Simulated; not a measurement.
`FC1C=CC1` + H₂ → `C1=CCC1` + H–F at 600 K and 1 bar (hydrogenolysis of a C–F bond).

Calculated with an electronic-structure code (gas phase, PBE0-D4/def2-TZVP geometries, no zero-point term in ΔE). CCSD(T)/CBS adds triple-zeta CCSD(T) − MP2 to the extrapolated MP2 energy (def2 sets, frozen cores). This one scheme is used for every species.

| species | CCSD(T)/CBS energy (Eh) | H − E (kJ/mol) | S (J/(mol·K)) |
| --- | --- | --- | --- |
| `FC1C=CC1` | -254.94515 | 254.6 | 358.3 |
| H₂ | -1.17544 | 43.9 | 150.8 |
| `C1=CCC1` | -155.75974 | 269.1 | 326.2 |
| H–F | -100.39570 | 42.3 | 194.0 |

H − E and S are ideal-gas, rigid-rotor, harmonic terms from PBE0-D4/def2-TZVP, for one conformer and one mirror image of each species. For small species the MP2-based limit differs from directly extrapolated CCSD(T) by up to some mEh (0.8 for H₂); such offsets cancel only in part. 1 Eh = 2625.50 kJ/mol, R = 8.31446 J/(mol·K).

Task: By hand: ΔE, ΔH, ΔS and ΔG.

Result: ΔE = (-155.75974) + (-100.39570) − (-254.94515) − (-1.17544) = -0.03485 Eh = -91.5 kJ/mol. Δ(H − E) = 269.1 + 42.3 − 254.6 − 43.9 = 12.9, so ΔH = -78.6 kJ/mol. ΔS = 326.2 + 194.0 − 358.3 − 150.8 = 11.1 J/(mol·K). ΔG = -78.6 − 600 × (11.1)/1000 = -85.3 kJ/mol.

Task: By hand: the equilibrium constant, and the temperature at which ΔG would vanish if ΔH and ΔS stayed fixed.

Result: log₁₀ K = −ΔG/(RT ln 10) = 7.4. ΔH and −TΔS have one sign here, so there is no such temperature.

The number of gas molecules stays the same, so ΔS is small and ΔH decides. A doubt of 5 kJ/mol in ΔE shifts log₁₀ K by 0.4 here. Other conformers and mirror images would add mixing entropy, several J/(mol·K) or more a flexible species. These are equilibria of isolated gas molecules and say nothing of rates. Largest T1 diagnostic: 0.011 (customary marks: 0.02 for closed shells, 0.045 for open ones).

ΔS is within the doubt of such terms, so its sign, and with it that verdict, could turn.

Wall-clock times of runs on species here (2 to 10 atoms): PBE0-D4/def2-TZVP relaxation (4 runs), 0.15 to 47 s each; PBE0-D4/def2-TZVP vibrational analysis (4 runs), 0.15 s to 3.6 min each. They ran on 2 threads (processor not recorded). The program was a development build.
